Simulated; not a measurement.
# H4Si: levels of theory, part 2 of 2

The task, for H4Si: compare levels of theory; the runs are relaxing the atoms, batch in weak fields and harmonic vibrations.

DFT r2SCAN, Gaussian basis cc-pV(T+d)Z, and further levels as typed in the inputs. Earlier steps stand in the parts before.

## (9) Batch in weak fields

It takes final geometries of earlier steps.

Input file input.yaml:

```yaml
hamiltonian:
  xc: pbe0
batch:
  members: [f0p.yaml, f0m.yaml, f1p.yaml, f1m.yaml, f2p.yaml, f2m.yaml]
output:
  forces: true
scf:
  lower_state_search: "off"
# f0m.yaml, one of 6 members:
crystal:
  periodic: [false, false, false]
  atoms:
    - { symbol: Si, position_ang: [0.0, 0.0, 0.0] }
    - { symbol: H, position_ang: [0.85692794, 0.85692794, 0.85692795] }
    - { symbol: H, position_ang: [-0.85692794, -0.85692794, 0.85692795] }
    - { symbol: H, position_ang: [-0.85692795, 0.85692795, -0.85692794] }
    - { symbol: H, position_ang: [0.85692795, -0.85692795, -0.85692794] }
basis:
  gaussian:
    orbitals: "cc-pV(T+d)Z.json"
    point_charges:
      - { charge: 2.500062, position_ang: [60.0, 0.0, 0.0] }
      - { charge: -2.500062, position_ang: [-60.0, 0.0, 0.0] }
```

Log, cut to the lines that bear on the results:

```text
Warning: RAYON_NUM_THREADS=4 ignored (pool sized by the plan → 4); use --threads N
[...]
Functional definition: PBE0
[...]
Member 3: Total energy: -7939.22253638 eV, -291.7610468136 hartree
Member 3: Atom 0 at     0.000000     0.000000     0.000000 Å, force    -0.000000    -0.017891    -0.000000 eV/Å
Member 3: Atom 1 at     0.856928     0.856928     0.856928 Å, force     0.000460     0.004533     0.000460 eV/Å
Member 3: Atom 2 at    -0.856928    -0.856928     0.856928 Å, force     0.000361     0.004413    -0.000361 eV/Å
Member 3: Atom 3 at    -0.856928     0.856928    -0.856928 Å, force    -0.000460     0.004532    -0.000460 eV/Å
Member 3: Atom 4 at     0.856928    -0.856928    -0.856928 Å, force    -0.000361     0.004413     0.000361 eV/Å
Member 3: Dipole moment:     0.000000    -0.006144    -0.000000 e Å
[...]
Member 4: Atom 4 at     0.856928    -0.856928    -0.856928 Å, force     0.000460    -0.000460    -0.004532 eV/Å
Member 4: Dipole moment:     0.000000     0.000000     0.006144 e Å
Member 4: Checks for a lower state left out: stability, starts, cluster_reference, orbital_swaps, neighbouring_geometries, increment
Member 5: Total energy: -7939.22253638 eV, -291.7610468136 hartree
Member 5: Atom 0 at     0.000000     0.000000     0.000000 Å, force    -0.000000    -0.000000    -0.017891 eV/Å
Member 5: Atom 1 at     0.856928     0.856928     0.856928 Å, force     0.000460     0.000460     0.004532 eV/Å
Member 5: Atom 2 at    -0.856928    -0.856928     0.856928 Å, force    -0.000460    -0.000460     0.004532 eV/Å
Member 5: Atom 3 at    -0.856928     0.856928    -0.856928 Å, force     0.000361    -0.000361     0.004413 eV/Å
Member 5: Atom 4 at     0.856928    -0.856928    -0.856928 Å, force    -0.000361     0.000361     0.004413 eV/Å
Member 5: Dipole moment:     0.000000     0.000000    -0.006144 e Å
Member 5: Checks for a lower state left out: stability, starts, cluster_reference, orbital_swaps, neighbouring_geometries, increment
```

It took 0.94 s on 4 threads of Intel Xeon 6975P-C (Granite Rapids), shared host; peak memory 0.32 GiB.

## (10) Harmonic vibrations

It takes the final geometry of step 9.

Input file input.yaml:

```yaml
crystal:
  periodic: [false, false, false]
  atoms:
    - { symbol: Si, position_ang: [0.0, 0.0, 0.0] }
    - { symbol: H, position_ang: [0.85692794, 0.85692794, 0.85692795] }
    - { symbol: H, position_ang: [-0.85692794, -0.85692794, 0.85692795] }
    - { symbol: H, position_ang: [-0.85692795, 0.85692795, -0.85692794] }
    - { symbol: H, position_ang: [0.85692795, -0.85692795, -0.85692794] }
basis:
  gaussian: { orbitals: "cc-pV(T+d)Z.json" }
hamiltonian:
  xc: pbe0
phonons: {}
```

Started as:

```console
$ dft run input.yaml --threads 4 --pin off --max-ram 8192MiB --backend cpu --events-out ev --progress --plain --runs-dir out
```

Log, cut to the lines that bear on the results:

```text
Warning: RAYON_NUM_THREADS=4 ignored (pool sized by the plan → 4); use --threads N
[...]
Functional definition: PBE0
[...]
557 factors; their error is unknown
[...]
mean field -7939.22244951 eV, -291.7610436211 hartree, gradient 7.2e-5 eV, S^2 0.000000; 0 other end points of the search recorded, 0 dependent functions left out
[...]
reference -7939.22247495 eV, -291.7610445563 hartree; 9, 9 occupied and 86, 86 virtual orbitals, 557 factors
[...]
557 factors; their error is unknown
[...]
mean field -7939.22235818 eV, -291.7610402650 hartree, gradient 1.6e-6 eV, S^2 0.000000; 0 other end points of the search recorded, 0 dependent functions left out
[...]
reference -7939.22238363 eV, -291.7610412002 hartree; 9, 9 occupied and 86, 86 virtual orbitals, 557 factors
[...]
557 factors; their error is unknown
[...]
557 factors; their error is unknown
mean field -7939.22242695 eV, -291.7610427923 hartree, gradient 3.0e-6 eV, S^2 0.000000; 0 other end points of the search recorded, 0 dependent functions left out
[...]
reference -7939.22245240 eV, -291.7610437275 hartree; 9, 9 occupied and 86, 86 virtual orbitals, 557 factors
Total energy: -7939.22247495 eV, -291.7610445563 hartree
Atom 0 at     0.000000     0.000000     0.000000 Å, force    -0.000000     0.000000     0.000000 eV/Å
Atom 1 at     0.856928     0.856928     0.856928 Å, force     0.000042     0.000042     0.000042 eV/Å
Atom 2 at    -0.856928    -0.856928     0.856928 Å, force    -0.000042    -0.000042     0.000042 eV/Å
Atom 3 at    -0.856928     0.856928    -0.856928 Å, force    -0.000042     0.000042    -0.000042 eV/Å
Atom 4 at     0.856928    -0.856928    -0.856928 Å, force     0.000042    -0.000042    -0.000042 eV/Å
Dipole moment:     0.000000     0.000000     0.000000 e Å
Vibrations: 904.10 904.10 904.10 967.75 967.75 2229.36 2238.89 2238.89 2238.89 cm⁻¹, zero-point energy 0.842710 eV
```

Run time: 1.7 s. Hardware: 4 threads of Intel Xeon 6975P-C (Granite Rapids), shared host; peak memory 0.15 GiB.

Harmonic frequencies from the force constants, with rigid motions projected out (i: imaginary):

| mode | cm⁻¹ | IR (km/mol) |
| --- | --- | --- |
| 1 | 904 | 121.2 |
| 2 | 904 | 121.2 |
| 3 | 904 | 121.2 |
| 4 | 968 | 0.0 |
| 5 | 968 | 0.0 |
| 6 | 2230 | 0.0 |
| 7 | 2239 | 103.5 |
| 8 | 2239 | 103.5 |
| 9 | 2239 | 103.5 |

## (11) Results

The summary covers parts 1 to 2.

| step | level | energy above the lowest (eV) | charge | 2S+1 typed | ⟨S²⟩ | dipole (D) | time |
| --- | --- | --- | --- | --- | --- | --- | --- |
| 2 | r2SCAN, Gaussian basis cc-pV(T+d)Z | 0.000 | 0 | 1 | 0.00 | 0.00 | 1.2 s |
| 4 | r2SCAN, Gaussian basis cc-pV(T+d)Z | 0.000 | 0 | 1 | 0.00 | 0.00 | 2.2 s |
| 5 | B3LYP, Gaussian basis cc-pV(T+d)Z | 0.000 | 0 | 1 | 0.00 | 0.00 | 1 s |
| 7 | B3LYP, Gaussian basis cc-pV(T+d)Z | 0.000 | 0 | 1 | 0.00 | 0.00 | 1.8 s |
| 8 | PBE0, Gaussian basis cc-pV(T+d)Z | 0.000 | 0 | 1 | 0.00 | 0.00 | 0.93 s |
| 10 | PBE0, Gaussian basis cc-pV(T+d)Z | 0.000 | 0 | 1 | 0.00 | 0.00 | 1.7 s |

Energies compare only among runs of one formula, size, charge, level and basis; each such set counts from its lowest member.

```
                      quantity             value
  mean polarisability (step 3)           4.41 Å³
 harmonic frequencies (step 4)  906 to 2238 cm⁻¹
    zero-point energy (step 4)          0.844 eV
  mean polarisability (step 6)           4.38 Å³
 harmonic frequencies (step 7)  922 to 2238 cm⁻¹
    zero-point energy (step 7)          0.847 eV
  mean polarisability (step 9)           4.42 Å³
harmonic frequencies (step 10)  904 to 2239 cm⁻¹
   zero-point energy (step 10)          0.843 eV
```

In step 4 all modes are real: a minimum. In step 7 all modes are real: a minimum. In step 10 all modes are real: a minimum.
